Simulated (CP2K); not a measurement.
**NO+ (nitrosonium) at wB97X/aug-cc-pVTZ**

Aim: the energy change on altering one bond length of NO+ (nitrosonium) at wB97X/aug-cc-pVTZ, from 2 runs. 

The calculation is run with CP2K 2026.2.

3 further runs of the same task are left out: 2 that didn't finish, 1 set aside as unsound or not needed.

**1. Starting point**

NO+ has 2 atoms, charge +1, and is taken as a singlet. As SMILES, `N#[O+]`. Geometry: the measured bond length.

Bond lengths: N1–O2 1.063 Å.

**2. A single-point energy at wB97X/aug-cc-pVTZ**

molecule.xyz reads:

```xyz
2

N      0.000000     0.000000     0.000000
O      0.000000     0.000000     1.063220
```

run.inp reads:

```
&GLOBAL
 PROJECT_NAME run
 RUN_TYPE ENERGY
 PRINT_LEVEL MEDIUM
&END GLOBAL
&FORCE_EVAL
 METHOD QUICKSTEP
 &DFT
  BASIS_SET_FILE_NAME ./aug_cc_pvtz.basis
  POTENTIAL_FILE_NAME POTENTIAL
  CHARGE 1
  &QS
   METHOD GAPW
   EPS_DEFAULT 1.0E-10
  &END QS
  &MGRID
   CUTOFF 280
   REL_CUTOFF 50
   NGRIDS 4
  &END MGRID
  &POISSON
   PERIODIC NONE
   POISSON_SOLVER MULTIPOLE
  &END POISSON
  &SCF
   SCF_GUESS ATOMIC
   EPS_SCF 1.0E-06
   MAX_SCF 50
   &OT
    MINIMIZER CG
    PRECONDITIONER FULL_ALL
   &END OT
   &OUTER_SCF
    EPS_SCF 1.0E-06
    MAX_SCF 8
   &END OUTER_SCF
  &END SCF
  &XC
   &XC_FUNCTIONAL
    &HYB_GGA_XC_WB97X
    &END HYB_GGA_XC_WB97X
   &END XC_FUNCTIONAL
   &HF
    FRACTION 1.0
    &SCREENING
     EPS_SCHWARZ 1.0E-10
    &END SCREENING
    &INTERACTION_POTENTIAL
     POTENTIAL_TYPE MIX_CL
     SCALE_COULOMB 0.157706
     SCALE_LONGRANGE 0.842294
     OMEGA 0.3
    &END INTERACTION_POTENTIAL
    &MEMORY
     MAX_MEMORY 1050
    &END MEMORY
   &END HF
  &END XC
  &PRINT
   &MOMENTS
    PERIODIC F
    REFERENCE COM
    MAX_MOMENT 1
   &END MOMENTS
   &MO_CUBES
    NLUMO 3
    NHOMO -1
    WRITE_CUBE F
   &END MO_CUBES
   &LOWDIN ON
   &END LOWDIN
   &HIRSHFELD OFF
   &END HIRSHFELD
  &END PRINT
 &END DFT
 &SUBSYS
  &CELL
   ABC 8.6 8.6 9.7
   PERIODIC NONE
  &END CELL
  &TOPOLOGY
   COORD_FILE_NAME molecule.xyz
   COORD_FILE_FORMAT XYZ
   &CENTER_COORDINATES
   &END CENTER_COORDINATES
  &END TOPOLOGY
  &KIND N
   BASIS_SET aug-cc-pVTZ
   POTENTIAL ALL
   LEBEDEV_GRID 194
   RADIAL_GRID 100
  &END KIND
  &KIND O
   BASIS_SET aug-cc-pVTZ
   POTENTIAL ALL
   LEBEDEV_GRID 194
   RADIAL_GRID 100
  &END KIND
 &END SUBSYS
&END FORCE_EVAL
```

Launch:

```console
$ OMP_NUM_THREADS=1 cp2k.psmp -i run.inp > run.out 2>&1
```

The program printed:

```text
CP2K| version string:                                       CP2K version 2026.2
[...]
 GLOBAL| Method name                                                        CP2K
[...]
 GLOBAL| Run type                                                         ENERGY
[...]
 DFT| Spin restricted Kohn-Sham (RKS) calculation                            RKS
 DFT| Multiplicity                                                             1
[...]
 DFT| Charge                                                                   1
[...]
 FUNCTIONAL| HYB_GGA_XC_WB97X:
[...]
 QS| Method:                                                                GAPW
[...]
 QS| Density cutoff [a.u.]:                                                140.0
[...]
 QS| Relative density cutoff [a.u.]:                                        25.0
[...]
                             - Atoms:                                          2
[...]
                             - Spherical basis functions:                     92
[...]
 Number of electrons:                                                         14
[...]
     1 OT CG       0.15E+00    7.3     0.22950655      -125.4984463559 -1.25E+02
[...]
    16 OT CG       0.21E+00    0.7     0.00000073      -129.5623809621 -1.24E-10
  *** SCF run converged in    16 steps ***
[...]
  Overlap energy of the core charge distribution:               0.00000365039750
  Self energy of the core charge distribution:               -120.70969697105313
  Core Hamiltonian energy:                                    -14.61936806034802
  Hartree energy:                                              24.11995972150592
  Exchange-correlation energy:                                 -3.36233076841695
  Hartree-Fock Exchange energy:                                -4.15751322509921
[...]
                     Mulliken Population Analysis
 #  Atom  Element  Kind  Atomic population                           Net charge
       1     N        1          6.271004                              0.728996
       2     O        2          7.728996                              0.271004
 # Total charge                             14.000000                  1.000000
[...]
  Dipole moment [Debye]
    X=  0.1654900E-05 Y= -0.2938694E-05 Z= -0.3838057E+00  Total=      0.3838057
[...]
 WARNING : did not converge in ot_eigensolver
 number of iterations          299  exceeded maximum
 current gradient / target gradient   9.9652959342989866E-004  /    1.0000000000000001E-005
[...]
 HOMO - LUMO gap [eV] :   17.593838
 ENERGY| Total FORCE_EVAL ( QS ) energy [hartree]           -129.562380962130874
[...]
```

Run time: 26 s. Hardware: 1 thread of Arm Neoverse V2, shared host; peak memory 0.55 GiB.

**3. The distorted shape**

qs.inp reads:

```
&GLOBAL
 PROJECT qs
 RUN_TYPE ENERGY
 PRINT_LEVEL MEDIUM
&END GLOBAL

&FORCE_EVAL
 METHOD QS
 &DFT
  BASIS_SET_FILE_NAME ./aug_cc_pvtz.basis
  POTENTIAL_FILE_NAME POTENTIAL
  CHARGE 1
  &QS
   METHOD GAPW
   EPS_DEFAULT 1.0E-10
  &END QS
  &MGRID
   CUTOFF 280
   REL_CUTOFF 50
   NGRIDS 4
  &END MGRID
  &POISSON
   PERIODIC NONE
   POISSON_SOLVER MULTIPOLE
  &END POISSON
  &SCF
   SCF_GUESS ATOMIC
   EPS_SCF 1.0E-07
   MAX_SCF 100
   ADDED_MOS 5
   &DIAGONALIZATION
    ALGORITHM STANDARD
   &END DIAGONALIZATION
   &MIXING
    METHOD DIRECT_P_MIXING
    ALPHA 0.4
   &END MIXING
  &END SCF
  &XC
   &XC_FUNCTIONAL
    &HYB_GGA_XC_WB97X
    &END HYB_GGA_XC_WB97X
   &END XC_FUNCTIONAL
   &HF
    FRACTION 1.0
    &SCREENING
     EPS_SCHWARZ 1.0E-10
    &END SCREENING
    &INTERACTION_POTENTIAL
     POTENTIAL_TYPE MIX_CL
     SCALE_COULOMB 0.157706
     SCALE_LONGRANGE 0.842294
     OMEGA 0.3
    &END INTERACTION_POTENTIAL
    &MEMORY
     MAX_MEMORY 1050
    &END MEMORY
   &END HF
  &END XC
  &PRINT
   &MOMENTS
    PERIODIC F
    REFERENCE COM
    MAX_MOMENT 1
   &END MOMENTS
   &MO ON
    ENERGIES T
    OCCUPATION_NUMBERS T
    NDIGITS 6
    &EACH
     QS_SCF 0
    &END EACH
    ADD_LAST NUMERIC
   &END MO
   &LOWDIN ON
   &END LOWDIN
   &HIRSHFELD OFF
   &END HIRSHFELD
   &MO_MOLDEN ON
    NDIGITS 8
   &END MO_MOLDEN
  &END PRINT
 &END DFT
 &SUBSYS
  &CELL
   ABC 8.6 8.6 9.8
   PERIODIC NONE
  &END CELL
  &COORD
   N      0.000000     0.000000    -0.159480
   O      0.000000     0.000000     1.063220
  &END COORD
  &TOPOLOGY
   &CENTER_COORDINATES
   &END CENTER_COORDINATES
  &END TOPOLOGY
  &KIND N
   BASIS_SET aug-cc-pVTZ
   POTENTIAL ALL
   LEBEDEV_GRID 194
   RADIAL_GRID 100
  &END KIND
  &KIND O
   BASIS_SET aug-cc-pVTZ
   POTENTIAL ALL
   LEBEDEV_GRID 194
   RADIAL_GRID 100
  &END KIND
 &END SUBSYS
&END FORCE_EVAL
```

Launch:

```console
$ OMP_NUM_THREADS=1 cp2k.psmp qs.inp > qs.out
```

The program printed:

```text
CP2K| version string:                                       CP2K version 2026.2
[...]
 GLOBAL| Method name                                                        CP2K
[...]
 GLOBAL| Run type                                                         ENERGY
[...]
 DFT| Spin restricted Kohn-Sham (RKS) calculation                            RKS
 DFT| Multiplicity                                                             1
[...]
 DFT| Charge                                                                   1
[...]
 FUNCTIONAL| HYB_GGA_XC_WB97X:
[...]
 QS| Method:                                                                GAPW
[...]
 QS| Density cutoff [a.u.]:                                                140.0
[...]
 QS| Relative density cutoff [a.u.]:                                        25.0
[...]
                             - Atoms:                                          2
[...]
                             - Spherical basis functions:                     92
[...]
 Number of electrons:                                                         14
[...]
     1 P_Mix/Diag. 0.40E+00    7.3     1.20383425      -124.4255234410 -1.24E+02
[...]
    16 DIIS/Diag.  0.36E-07    0.7     0.00000003      -129.5011795098 -4.26E-13
  *** SCF run converged in    16 steps ***
[...]
  Overlap energy of the core charge distribution:               0.00000003117707
  Self energy of the core charge distribution:               -120.70969697105313
  Core Hamiltonian energy:                                    -15.25662227388677
  Hartree energy:                                              24.69562365706699
  Exchange-correlation energy:                                 -3.26434736926756
  Hartree-Fock Exchange energy:                                -4.10916487325650
[...]
                     Mulliken Population Analysis
 #  Atom  Element  Kind  Atomic population                           Net charge
       1     N        1          6.239843                              0.760157
       2     O        2          7.760157                              0.239843
 # Total charge                             14.000000                  1.000000
[...]
  Dipole moment [Debye]
    X= -0.1497570E-09 Y= -0.1497545E-09 Z= -0.7573313E+00  Total=      0.7573313
 ENERGY| Total FORCE_EVAL ( QS ) energy [hartree]           -129.501179509818627
[...]
```

It took 19 s on 1 thread of Arm Neoverse V2, shared host; peak memory 0.55 GiB.

**4. Summary of results**

Level: wB97X/aug-cc-pVTZ.

```
                                                         quantity          value
                                        first shape: total energy  -129.56238 Eh
                                         first shape: HOMO energy      -27.92 eV
                                         first shape: LUMO energy      -10.33 eV
                                       first shape: HOMO–LUMO gap       17.59 eV
                                    distorted shape: total energy  -129.50118 Eh
                                     distorted shape: HOMO energy      -27.49 eV
                                     distorted shape: LUMO energy      -12.03 eV
                                   distorted shape: HOMO–LUMO gap       15.46 eV
energy change with the N1–O2 bond stretched from 1.063 to 1.223 Å       1.665 eV
```

With the N1–O2 bond stretched from 1.063 to 1.223 Å the energy rises by 1.67 eV (161 kJ/mol). The first shape isn't relaxed at this level, so the change isn't measured from a minimum.
